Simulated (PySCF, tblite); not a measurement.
# H₁₀BrN₃, a gas-phase cluster of small molecules as drawn: NMR shifts, interaction energy, spin-spin couplings and core binding energies, part 2 of 3

tblite 0.8.0 and PySCF 2.14.0. Atoms count from 0, parts from 1. The steps go on from the part before.

## 5. Interaction energy: wB97M-D3(BJ)/def2-SVPD

What the job is given:

```
{"job": {"kind": "inter", "xc": "wB97M-D3(BJ)", "basis": "def2-SVPD", "pairs": false}, "charge": 0, "multiplicity": 1, "parts": [{"atoms": "0-1", "charge": 0, "multiplicity": 1}, {"atoms": "2-5", "charge": 0, "multiplicity": 1}, {"atoms": "6-9", "charge": 0, "multiplicity": 1}, {"atoms": "10-13", "charge": 0, "multiplicity": 1}]}
Br     0.032934     1.646581     0.153675
H     -1.639570     0.762919    -0.941424
N     -2.132888     0.694699    -1.874644
H     -2.946098     0.085922    -1.859940
H     -2.361717     1.705015    -2.087156
H     -1.362560     0.359281    -2.517237
N     -2.109267     3.467601    -1.891164
H     -1.720387     4.034585    -2.639478
H     -2.808933     4.033135    -1.418335
H     -1.355067     3.289304    -1.213139
N      0.358609     0.133939    -2.954982
H      0.764905    -0.796864    -2.991795
H      0.783356     0.676990    -3.701603
H      0.647547     0.559789    -2.063065
```

With the program's defaults for keys left out, this is: wB97M-D3(BJ)/def2-SVPD interaction energy, counterpoise and uncorrected, gas phase.

Standard output:

```text
part 1, own basis, geometry of the cluster
coarse grid: 9808 points
cycle   1  E = -2574.2947696666  dE = -1.255e+00  |g| = 2.744e-01  |ddm| = 8.878e-01
cycle   2  E = -2574.3156998851  dE = -2.093e-02  |g| = 3.231e-01  |ddm| = 8.268e-01
cycle   3  E = -2574.3538938560  dE = -3.819e-02  |g| = 4.742e-02  |ddm| = 3.716e-01
cycle   4  E = -2574.3544092731  dE = -5.154e-04  |g| = 1.478e-02  |ddm| = 3.551e-02
cycle   5  E = -2574.3545162904  dE = -1.070e-04  |g| = 2.053e-03  |ddm| = 2.724e-02
cycle   6  E = -2574.3545201040  dE = -3.814e-06  |g| = 6.679e-04  |ddm| = 5.651e-03
final grid: 18448 points
cycle   7  E = -2574.3545982312  dE = -2.719e-07  |g| = 3.852e-04  |ddm| = 1.277e-03
cycle   8  E = -2574.3545982730  dE = -4.177e-08  |g| = 2.538e-04  |ddm| = 5.776e-04
cycle   9  E = -2574.3545982820  dE = -8.989e-09  |g| = 4.383e-05  |ddm| = 1.913e-04
cycle  10  E = -2574.3545982840  dE = -2.000e-09  |g| = 2.079e-05  |ddm| = 1.277e-04
cycle  11  E = -2574.3545982842  dE = -1.787e-10  |g| = 3.124e-06  |ddm| = 3.154e-05
converged SCF energy = -2574.3545982842

part 2, own basis, geometry of the cluster
coarse grid: 12536 points
cycle   1  E = -56.5057309376  dE = -2.000e-01  |g| = 2.655e-01  |ddm| = 1.786e+00
cycle   2  E = -56.5124948893  dE = -6.764e-03  |g| = 2.350e-01  |ddm| = 7.245e-01
cycle   3  E = -56.5238499769  dE = -1.136e-02  |g| = 1.905e-02  |ddm| = 2.229e-01
cycle   4  E = -56.5239550015  dE = -1.050e-04  |g| = 4.650e-03  |ddm| = 3.513e-02
cycle   5  E = -56.5239656971  dE = -1.070e-05  |g| = 7.411e-04  |ddm| = 2.000e-02
cycle   6  E = -56.5239661246  dE = -4.276e-07  |g| = 9.666e-05  |ddm| = 5.960e-03
final grid: 27112 points
cycle   7  E = -56.5239559780  dE = -1.122e-08  |g| = 3.705e-05  |ddm| = 9.599e-04
cycle   8  E = -56.5239559796  dE = -1.598e-09  |g| = 1.535e-05  |ddm| = 3.735e-04
cycle   9  E = -56.5239559799  dE = -3.356e-10  |g| = 4.772e-06  |ddm| = 2.240e-04
converged SCF energy = -56.5239559799

part 3, own basis, geometry of the cluster
coarse grid: 12536 points
cycle   1  E = -56.5083652546  dE = -1.458e-01  |g| = 2.797e-01  |ddm| = 1.827e+00
cycle   2  E = -56.5166503847  dE = -8.285e-03  |g| = 2.406e-01  |ddm| = 7.794e-01
cycle   3  E = -56.5284390463  dE = -1.179e-02  |g| = 2.074e-02  |ddm| = 2.388e-01
cycle   4  E = -56.5285509042  dE = -1.119e-04  |g| = 4.763e-03  |ddm| = 3.557e-02
cycle   5  E = -56.5285614521  dE = -1.055e-05  |g| = 6.297e-04  |ddm| = 1.994e-02
cycle   6  E = -56.5285617716  dE = -3.195e-07  |g| = 9.231e-05  |ddm| = 5.371e-03
final grid: 27112 points
cycle   7  E = -56.5285516025  dE = -9.891e-09  |g| = 3.850e-05  |ddm| = 1.045e-03
cycle   8  E = -56.5285516039  dE = -1.386e-09  |g| = 2.257e-05  |ddm| = 4.139e-04
cycle   9  E = -56.5285516041  dE = -2.487e-10  |g| = 1.212e-05  |ddm| = 9.884e-05
converged SCF energy = -56.5285516041

part 4, own basis, geometry of the cluster
coarse grid: 12536 points
cycle   1  E = -56.5083666467  dE = -1.459e-01  |g| = 2.797e-01  |ddm| = 1.827e+00
cycle   2  E = -56.5166504900  dE = -8.284e-03  |g| = 2.407e-01  |ddm| = 7.800e-01
cycle   3  E = -56.5284396552  dE = -1.179e-02  |g| = 2.073e-02  |ddm| = 2.388e-01
cycle   4  E = -56.5285515246  dE = -1.119e-04  |g| = 4.764e-03  |ddm| = 3.566e-02
cycle   5  E = -56.5285620818  dE = -1.056e-05  |g| = 6.303e-04  |ddm| = 2.000e-02
cycle   6  E = -56.5285624020  dE = -3.202e-07  |g| = 9.237e-05  |ddm| = 5.388e-03
final grid: 27112 points
cycle   7  E = -56.5285526492  dE = -9.286e-09  |g| = 3.376e-05  |ddm| = 5.004e-04
cycle   8  E = -56.5285526505  dE = -1.296e-09  |g| = 1.354e-05  |ddm| = 2.375e-04
cycle   9  E = -56.5285526508  dE = -2.663e-10  |g| = 1.913e-06  |ddm| = 1.672e-04
converged SCF energy = -56.5285526508

part 1, own basis, relaxed alone
coarse grid: 9808 points
cycle   1  E = -2574.4386724008  dE = -1.135e+00  |g| = 1.963e-01  |ddm| = 1.118e+00
cycle   2  E = -2574.4501732070  dE = -1.150e-02  |g| = 9.650e-02  |ddm| = 3.454e-01
cycle   3  E = -2574.4531294313  dE = -2.956e-03  |g| = 1.362e-02  |ddm| = 1.172e-01
cycle   4  E = -2574.4531697844  dE = -4.035e-05  |g| = 5.650e-03  |ddm| = 1.341e-02
cycle   5  E = -2574.4531766155  dE = -6.831e-06  |g| = 9.605e-04  |ddm| = 5.285e-03
final grid: 18448 points
cycle   6  E = -2574.4532458201  dE = -5.729e-07  |g| = 5.065e-04  |ddm| = 1.628e-03
cycle   7  E = -2574.4532458919  dE = -7.189e-08  |g| = 3.240e-04  |ddm| = 6.537e-04
cycle   8  E = -2574.4532459048  dE = -1.287e-08  |g| = 5.762e-05  |ddm| = 2.641e-04
cycle   9  E = -2574.4532459079  dE = -3.088e-09  |g| = 6.449e-06  |ddm| = 1.452e-04
cycle  10  E = -2574.4532459079  dE = -1.683e-11  |g| = 1.164e-06  |ddm| = 1.007e-05
converged SCF energy = -2574.4532459079

part 2, own basis, relaxed alone
coarse grid: 12536 points
cycle   1  E = -56.5082418035  dE = -1.347e-01  |g| = 2.821e-01  |ddm| = 1.839e+00
cycle   2  E = -56.5166677507  dE = -8.426e-03  |g| = 2.423e-01  |ddm| = 7.840e-01
cycle   3  E = -56.5285992984  dE = -1.193e-02  |g| = 2.054e-02  |ddm| = 2.406e-01
cycle   4  E = -56.5287095876  dE = -1.103e-04  |g| = 4.766e-03  |ddm| = 3.584e-02
cycle   5  E = -56.5287201285  dE = -1.054e-05  |g| = 6.281e-04  |ddm| = 2.006e-02
cycle   6  E = -56.5287204444  dE = -3.159e-07  |g| = 9.163e-05  |ddm| = 5.380e-03
final grid: 27112 points
cycle   7  E = -56.5287111960  dE = -9.047e-09  |g| = 3.573e-05  |ddm| = 5.051e-04
cycle   8  E = -56.5287111972  dE = -1.220e-09  |g| = 1.872e-05  |ddm| = 2.029e-04
cycle   9  E = -56.5287111974  dE = -2.094e-10  |g| = 1.167e-05  |ddm| = 7.225e-05
converged SCF energy = -56.5287111974

part 3, own basis, relaxed alone: E = -56.5287111974 (as before)

part 4, own basis, relaxed alone: E = -56.5287111974 (as before)

cluster
final grid: 99776 points
cycle   1  E = -2744.0640277746  dE = -2.934e-01  |g| = 2.035e-01  |ddm| = 2.909e+00
cycle   2  E = -2744.0883360093  dE = -2.431e-02  |g| = 9.136e-02  |ddm| = 9.411e-01
cycle   3  E = -2744.0916951633  dE = -3.359e-03  |g| = 4.598e-02  |ddm| = 2.058e-01
cycle   4  E = -2744.0926732392  dE = -9.781e-04  |g| = 1.260e-02  |ddm| = 1.249e-01
cycle   5  E = -2744.0927559400  dE = -8.270e-05  |g| = 2.453e-03  |ddm| = 4.951e-02
cycle   6  E = -2744.0927612741  dE = -5.334e-06  |g| = 7.253e-04  |ddm| = 2.558e-02
cycle   7  E = -2744.0927616131  dE = -3.390e-07  |g| = 1.362e-04  |ddm| = 7.450e-03
cycle   8  E = -2744.0927616347  dE = -2.154e-08  |g| = 5.064e-05  |ddm| = 2.435e-03
cycle   9  E = -2744.0927616356  dE = -9.577e-10  |g| = 1.730e-05  |ddm| = 2.549e-04
converged SCF energy = -2744.0927616356

part 1 in the basis of the cluster
final grid: 99776 points
cycle   1  E = -2574.3558559668  dE = -1.296e-03  |g| = 5.970e-03  |ddm| = 8.437e-01
cycle   2  E = -2574.3558731796  dE = -1.721e-05  |g| = 1.237e-03  |ddm| = 1.021e-01
cycle   3  E = -2574.3558738486  dE = -6.689e-07  |g| = 5.703e-04  |ddm| = 1.884e-02
cycle   4  E = -2574.3558738841  dE = -3.557e-08  |g| = 8.997e-05  |ddm| = 2.239e-03
cycle   5  E = -2574.3558738878  dE = -3.628e-09  |g| = 4.325e-05  |ddm| = 7.035e-04
cycle   6  E = -2574.3558738889  dE = -1.143e-09  |g| = 1.225e-05  |ddm| = 1.642e-04
cycle   7  E = -2574.3558738893  dE = -4.366e-10  |g| = 6.664e-06  |ddm| = 8.897e-05
converged SCF energy = -2574.3558738893

part 2 in the basis of the cluster
final grid: 99776 points
cycle   1  E = -56.5262511696  dE = -2.299e-03  |g| = 1.038e-02  |ddm| = 1.481e+00
cycle   2  E = -56.5263156806  dE = -6.451e-05  |g| = 2.151e-03  |ddm| = 2.823e-01
cycle   3  E = -56.5263191937  dE = -3.513e-06  |g| = 1.435e-03  |ddm| = 7.272e-02
cycle   4  E = -56.5263196627  dE = -4.690e-07  |g| = 1.762e-04  |ddm| = 6.284e-03
cycle   5  E = -56.5263196958  dE = -3.308e-08  |g| = 2.664e-05  |ddm| = 4.549e-03
cycle   6  E = -56.5263196965  dE = -7.257e-10  |g| = 6.087e-06  |ddm| = 2.076e-04
converged SCF energy = -56.5263196965

part 3 in the basis of the cluster
final grid: 99776 points
cycle   1  E = -56.5299371167  dE = -1.387e-03  |g| = 8.423e-03  |ddm| = 1.353e+00
cycle   2  E = -56.5299852775  dE = -4.816e-05  |g| = 1.973e-03  |ddm| = 2.697e-01
cycle   3  E = -56.5299881594  dE = -2.882e-06  |g| = 1.396e-03  |ddm| = 7.506e-02
cycle   4  E = -56.5299886047  dE = -4.453e-07  |g| = 1.408e-04  |ddm| = 7.894e-03
cycle   5  E = -56.5299886286  dE = -2.387e-08  |g| = 2.424e-05  |ddm| = 4.765e-03
cycle   6  E = -56.5299886293  dE = -7.290e-10  |g| = 4.782e-06  |ddm| = 2.280e-04
converged SCF energy = -56.5299886293

part 4 in the basis of the cluster
final grid: 99776 points
cycle   1  E = -56.5299369543  dE = -1.388e-03  |g| = 8.427e-03  |ddm| = 1.353e+00
cycle   2  E = -56.5299851979  dE = -4.824e-05  |g| = 1.970e-03  |ddm| = 2.698e-01
cycle   3  E = -56.5299880881  dE = -2.890e-06  |g| = 1.387e-03  |ddm| = 7.517e-02
cycle   4  E = -56.5299885278  dE = -4.397e-07  |g| = 1.412e-04  |ddm| = 7.834e-03
cycle   5  E = -56.5299885517  dE = -2.395e-08  |g| = 2.433e-05  |ddm| = 4.763e-03
cycle   6  E = -56.5299885524  dE = -7.349e-10  |g| = 4.801e-06  |ddm| = 2.302e-04
converged SCF energy = -56.5299885524

Interaction energy (kcal/mol)
  counterpoise      -99.844
  uncorrected      -103.960
  dispersion part    -5.347
  deformation        64.958
  binding           -34.886

Decomposition of the uncorrected value (kcal/mol)
  electrostatic    -118.763
  Pauli             222.290
  orbital          -202.140
  dispersion         -5.347

Charge of each part in the cluster: -0.417 0.331 0.043 0.043
```

Run time: 53 s. Hardware: 1 thread of Intel Xeon Platinum 8488C, shared host; peak memory 0.76 GiB.

Contacts at this geometry (a selection, picked against the atoms' radii; other short pairs can be missing):

```csv
atoms,distance (Å),kind (by distance and angle),angle (°)
H1···N2,1.06,bonding distance,–
H5···N10,1.79,hydrogen bond,153
H4···N6,1.79,hydrogen bond,153
H13···Br0,2.54,hydrogen bond,150
H9···Br0,2.55,hydrogen bond,150
```

The decomposition goes in steps from the parts' own densities: electrostatics between them unchanged, then the rise on making their orbitals orthogonal (called Pauli here; it holds the exchange-correlation between the parts too, so it can be small or negative at long range), then orbital relaxation, then the dispersion term. Charges of the parts share the cluster's density out in proportion to the parts' own densities.

The SCF energies in the log hold no dispersion term; the tabulated energies do.

The parts:

```csv
part,SMILES,deformation (kcal/mol),HOMO alone (eV),charge in the cluster (e)
1,Br,61.77,-11.18,-0.417
2,N,2.99,-10.26,0.331
3,N,0.10,-10.26,0.043
4,N,0.10,-10.26,0.043
```

At this geometry H1 has moved to N2 of another part (1.06 Å), so this energy is mostly that of cutting a chemical bond between strained fragments, not an intermolecular interaction.

## 6. Counterpoise and decomposition: PBE0-D3(BJ)/def2-SVPD

Settings changed since step 5:

```diff
@@ -1,2 +1,2 @@
-{"job": {"kind": "inter", "xc": "wB97M-D3(BJ)", "basis": "def2-SVPD", "pairs": false}, "charge": 0, "multiplicity": 1, "parts": [{"atoms": "0-1", "charge": 0, "multiplicity": 1}, {"atoms": "2-5", "charge": 0, "multiplicity": 1}, {"atoms": "6-9", "charge": 0, "multiplicity": 1}, {"atoms": "10-13", "charge": 0, "multiplicity": 1}]}
+{"job": {"kind": "inter", "xc": "PBE0", "basis": "def2-SVPD", "disp": "d3bj"}, "charge": 0, "multiplicity": 1, "parts": [{"atoms": "0-1", "charge": 0, "multiplicity": 1}, {"atoms": "2-5", "charge": 0, "multiplicity": 1}, {"atoms": "6-9", "charge": 0, "multiplicity": 1}, {"atoms": "10-13", "charge": 0, "multiplicity": 1}]}
 Br     0.032934     1.646581     0.153675
```

Method: PBE0-D3(BJ)/def2-SVPD interaction energy, counterpoise and uncorrected, gas phase.

Standard output:

```text
part 1, own basis, geometry of the cluster
coarse grid: 9808 points
cycle   1  E = -2573.9964629407  dE = -1.165e+00  |g| = 2.746e-01  |ddm| = 9.135e-01
cycle   2  E = -2573.8642271823  dE =  1.322e-01  |g| = 6.201e-01  |ddm| = 1.236e+00
cycle   3  E = -2574.0509323096  dE = -1.867e-01  |g| = 7.327e-02  |ddm| = 7.332e-01
cycle   4  E = -2574.0530362903  dE = -2.104e-03  |g| = 2.000e-02  |ddm| = 6.750e-02
cycle   5  E = -2574.0531700146  dE = -1.337e-04  |g| = 4.885e-03  |ddm| = 1.737e-02
cycle   6  E = -2574.0531828298  dE = -1.282e-05  |g| = 9.539e-04  |ddm| = 5.821e-03
cycle   7  E = -2574.0531831801  dE = -3.504e-07  |g| = 1.631e-04  |ddm| = 1.128e-03
final grid: 18448 points
cycle   8  E = -2574.0531687087  dE =  1.915e-08  |g| = 2.668e-04  |ddm| = 4.851e-04
cycle   9  E = -2574.0531686285  dE =  8.019e-08  |g| = 5.127e-04  |ddm| = 9.510e-04
cycle  10  E = -2574.0531687382  dE = -1.097e-07  |g| = 2.491e-05  |ddm| = 6.438e-04
cycle  11  E = -2574.0531687384  dE = -1.728e-10  |g| = 1.946e-06  |ddm| = 2.469e-05
converged SCF energy = -2574.0531687384

part 2, own basis, geometry of the cluster
coarse grid: 2928 points
cycle   1  E = -56.4216616428  dE = -1.517e-01  |g| = 3.300e-01  |ddm| = 1.735e+00
cycle   2  E = -56.3996382510  dE =  2.202e-02  |g| = 4.591e-01  |ddm| = 1.004e+00
cycle   3  E = -56.4470804843  dE = -4.744e-02  |g| = 1.544e-02  |ddm| = 4.862e-01
cycle   4  E = -56.4471327032  dE = -5.222e-05  |g| = 2.441e-03  |ddm| = 1.426e-02
cycle   5  E = -56.4471339637  dE = -1.261e-06  |g| = 3.197e-04  |ddm| = 5.224e-03
final grid: 27112 points
cycle   6  E = -56.4485694864  dE = -6.949e-06  |g| = 5.128e-03  |ddm| = 1.281e-02
cycle   7  E = -56.4485640955  dE =  5.391e-06  |g| = 7.209e-03  |ddm| = 1.190e-02
cycle   8  E = -56.4485753515  dE = -1.126e-05  |g| = 9.914e-05  |ddm| = 7.156e-03
cycle   9  E = -56.4485753540  dE = -2.540e-09  |g| = 2.902e-05  |ddm| = 1.133e-04
cycle  10  E = -56.4485753543  dE = -2.461e-10  |g| = 2.109e-06  |ddm| = 4.596e-05
converged SCF energy = -56.4485753543

part 3, own basis, geometry of the cluster
coarse grid: 2928 points
cycle   1  E = -56.4248133098  dE = -1.110e-01  |g| = 3.407e-01  |ddm| = 1.783e+00
cycle   2  E = -56.4035169808  dE =  2.130e-02  |g| = 4.644e-01  |ddm| = 1.076e+00
cycle   3  E = -56.4517479475  dE = -4.823e-02  |g| = 1.573e-02  |ddm| = 5.240e-01
cycle   4  E = -56.4518015400  dE = -5.359e-05  |g| = 2.173e-03  |ddm| = 1.350e-02
cycle   5  E = -56.4518025189  dE = -9.789e-07  |g| = 3.001e-04  |ddm| = 4.644e-03
final grid: 27112 points
cycle   6  E = -56.4533149731  dE = -4.253e-06  |g| = 5.306e-03  |ddm| = 1.214e-02
cycle   7  E = -56.4533097969  dE =  5.176e-06  |g| = 7.260e-03  |ddm| = 1.375e-02
cycle   8  E = -56.4533211287  dE = -1.133e-05  |g| = 8.760e-05  |ddm| = 7.531e-03
cycle   9  E = -56.4533211306  dE = -1.895e-09  |g| = 2.241e-05  |ddm| = 1.935e-04
cycle  10  E = -56.4533211308  dE = -1.392e-10  |g| = 1.178e-06  |ddm| = 2.604e-05
converged SCF energy = -56.4533211308

part 4, own basis, geometry of the cluster
coarse grid: 2928 points
cycle   1  E = -56.4245333172  dE = -1.110e-01  |g| = 3.408e-01  |ddm| = 1.781e+00
cycle   2  E = -56.4032308929  dE =  2.130e-02  |g| = 4.645e-01  |ddm| = 1.069e+00
cycle   3  E = -56.4514803501  dE = -4.825e-02  |g| = 1.575e-02  |ddm| = 5.208e-01
cycle   4  E = -56.4515341175  dE = -5.377e-05  |g| = 2.174e-03  |ddm| = 1.348e-02
cycle   5  E = -56.4515350973  dE = -9.798e-07  |g| = 3.006e-04  |ddm| = 4.625e-03
final grid: 27112 points
cycle   6  E = -56.4533162039  dE = -3.842e-06  |g| = 5.414e-03  |ddm| = 1.235e-02
cycle   7  E = -56.4533107504  dE =  5.454e-06  |g| = 7.433e-03  |ddm| = 1.350e-02
cycle   8  E = -56.4533226298  dE = -1.188e-05  |g| = 7.646e-05  |ddm| = 7.738e-03
cycle   9  E = -56.4533226312  dE = -1.396e-09  |g| = 2.112e-05  |ddm| = 1.407e-04
cycle  10  E = -56.4533226313  dE = -1.186e-10  |g| = 1.184e-06  |ddm| = 2.142e-05
converged SCF energy = -56.4533226313

part 1, own basis, relaxed alone
coarse grid: 9808 points
cycle   1  E = -2574.1421521852  dE = -1.097e+00  |g| = 1.558e-01  |ddm| = 1.160e+00
cycle   2  E = -2574.1446434269  dE = -2.491e-03  |g| = 1.171e-01  |ddm| = 3.489e-01
cycle   3  E = -2574.1495107750  dE = -4.867e-03  |g| = 2.943e-02  |ddm| = 1.778e-01
cycle   4  E = -2574.1496593171  dE = -1.485e-04  |g| = 2.354e-03  |ddm| = 2.666e-02
cycle   5  E = -2574.1496599242  dE = -6.071e-07  |g| = 6.651e-04  |ddm| = 2.330e-03
final grid: 18448 points
cycle   6  E = -2574.1496418005  dE = -4.484e-08  |g| = 5.738e-04  |ddm| = 1.227e-03
cycle   7  E = -2574.1496418194  dE = -1.894e-08  |g| = 4.919e-04  |ddm| = 9.362e-04
cycle   8  E = -2574.1496418498  dE = -3.034e-08  |g| = 1.350e-05  |ddm| = 3.938e-04
cycle   9  E = -2574.1496418498  dE = -5.457e-11  |g| = 1.399e-06  |ddm| = 1.718e-05
converged SCF energy = -2574.1496418498

part 2, own basis, relaxed alone
coarse grid: 2928 points
cycle   1  E = -56.4241932522  dE = -1.020e-01  |g| = 3.438e-01  |ddm| = 1.794e+00
cycle   2  E = -56.4029352436  dE =  2.126e-02  |g| = 4.667e-01  |ddm| = 1.078e+00
cycle   3  E = -56.4515395055  dE = -4.860e-02  |g| = 1.547e-02  |ddm| = 5.259e-01
cycle   4  E = -56.4515912521  dE = -5.175e-05  |g| = 2.162e-03  |ddm| = 1.335e-02
cycle   5  E = -56.4515922190  dE = -9.669e-07  |g| = 3.022e-04  |ddm| = 4.631e-03
final grid: 27112 points
cycle   6  E = -56.4534778319  dE = -3.528e-06  |g| = 5.393e-03  |ddm| = 1.080e-02
cycle   7  E = -56.4534725657  dE =  5.266e-06  |g| = 7.357e-03  |ddm| = 1.359e-02
cycle   8  E = -56.4534841785  dE = -1.161e-05  |g| = 6.960e-05  |ddm| = 7.696e-03
cycle   9  E = -56.4534841797  dE = -1.183e-09  |g| = 1.993e-05  |ddm| = 1.451e-04
cycle  10  E = -56.4534841798  dE = -1.024e-10  |g| = 1.126e-06  |ddm| = 1.945e-05
converged SCF energy = -56.4534841798

part 3, own basis, relaxed alone: E = -56.4534841798 (as before)

part 4, own basis, relaxed alone: E = -56.4534841798 (as before)

cluster
final grid: 99776 points
cycle   1  E = -2743.5564220003  dE = -3.034e-01  |g| = 2.175e-01  |ddm| = 3.150e+00
cycle   2  E = -2743.5652183261  dE = -8.796e-03  |g| = 1.802e-01  |ddm| = 9.182e-01
cycle   3  E = -2743.5728165565  dE = -7.598e-03  |g| = 4.566e-02  |ddm| = 2.912e-01
cycle   4  E = -2743.5732011464  dE = -3.846e-04  |g| = 7.699e-03  |ddm| = 4.641e-02
cycle   5  E = -2743.5732187714  dE = -1.763e-05  |g| = 3.212e-03  |ddm| = 2.325e-02
cycle   6  E = -2743.5732217545  dE = -2.983e-06  |g| = 3.675e-04  |ddm| = 3.981e-03
cycle   7  E = -2743.5732217826  dE = -2.807e-08  |g| = 1.057e-04  |ddm| = 9.736e-04
cycle   8  E = -2743.5732217845  dE = -1.862e-09  |g| = 4.220e-05  |ddm| = 2.497e-04
cycle   9  E = -2743.5732217849  dE = -3.965e-10  |g| = 1.131e-05  |ddm| = 6.364e-05
converged SCF energy = -2743.5732217849

part 1 in the basis of the cluster
final grid: 99776 points
cycle   1  E = -2574.0545558072  dE = -1.419e-03  |g| = 3.748e-03  |ddm| = 1.038e+00
cycle   2  E = -2574.0545599691  dE = -4.162e-06  |g| = 1.170e-03  |ddm| = 5.192e-02
cycle   3  E = -2574.0545601741  dE = -2.049e-07  |g| = 4.454e-04  |ddm| = 4.509e-03
cycle   4  E = -2574.0545601955  dE = -2.146e-08  |g| = 4.441e-04  |ddm| = 1.526e-03
cycle   5  E = -2574.0545602652  dE = -6.968e-08  |g| = 4.891e-05  |ddm| = 6.777e-04
cycle   6  E = -2574.0545602661  dE = -8.431e-10  |g| = 1.096e-05  |ddm| = 9.010e-05
converged SCF energy = -2574.0545602661

part 2 in the basis of the cluster
final grid: 99776 points
cycle   1  E = -56.4507536586  dE = -2.182e-03  |g| = 5.009e-03  |ddm| = 1.547e+00
cycle   2  E = -56.4507655215  dE = -1.186e-05  |g| = 2.817e-03  |ddm| = 1.250e-01
cycle   3  E = -56.4507665674  dE = -1.046e-06  |g| = 1.970e-03  |ddm| = 1.047e-02
cycle   4  E = -56.4507674126  dE = -8.452e-07  |g| = 2.777e-05  |ddm| = 4.354e-03
cycle   5  E = -56.4507674131  dE = -4.293e-10  |g| = 1.167e-05  |ddm| = 2.001e-04
converged SCF energy = -56.4507674131

part 3 in the basis of the cluster
final grid: 99776 points
cycle   1  E = -56.4547074150  dE = -1.388e-03  |g| = 3.926e-03  |ddm| = 1.405e+00
cycle   2  E = -56.4547156905  dE = -8.275e-06  |g| = 2.367e-03  |ddm| = 1.086e-01
cycle   3  E = -56.4547165590  dE = -8.686e-07  |g| = 1.447e-03  |ddm| = 8.191e-03
cycle   4  E = -56.4547170193  dE = -4.602e-07  |g| = 1.838e-05  |ddm| = 4.554e-03
cycle   5  E = -56.4547170195  dE = -2.181e-10  |g| = 7.402e-06  |ddm| = 2.124e-04
converged SCF energy = -56.4547170195

part 4 in the basis of the cluster
final grid: 99776 points
cycle   1  E = -56.4547085939  dE = -1.390e-03  |g| = 3.925e-03  |ddm| = 1.404e+00
cycle   2  E = -56.4547168837  dE = -8.290e-06  |g| = 2.361e-03  |ddm| = 1.085e-01
cycle   3  E = -56.4547177458  dE = -8.620e-07  |g| = 1.448e-03  |ddm| = 8.201e-03
cycle   4  E = -56.4547182066  dE = -4.608e-07  |g| = 1.817e-05  |ddm| = 4.550e-03
cycle   5  E = -56.4547182068  dE = -2.166e-10  |g| = 7.303e-06  |ddm| = 2.125e-04
converged SCF energy = -56.4547182068

Interaction energy (kcal/mol)
  counterpoise     -103.047
  uncorrected      -107.073
  dispersion part    -3.612
  deformation        63.733
  binding           -39.314

Decomposition of the uncorrected value (kcal/mol)
  electrostatic    -118.703
  Pauli             216.145
  orbital          -200.902
  dispersion         -3.612

Charge of each part in the cluster: -0.412 0.326 0.043 0.043
```

Wall time 28 s (1 thread of Intel Xeon Platinum 8488C, shared host); peak memory 0.76 GiB.

In short: -103.0 kcal/mol with counterpoise, basis-set superposition error 4.03.

At this geometry H1 has moved to N2 of another part (1.06 Å), so this energy is mostly that of cutting a chemical bond between strained fragments, not an intermolecular interaction.

(Continued in part 3 of 3.)
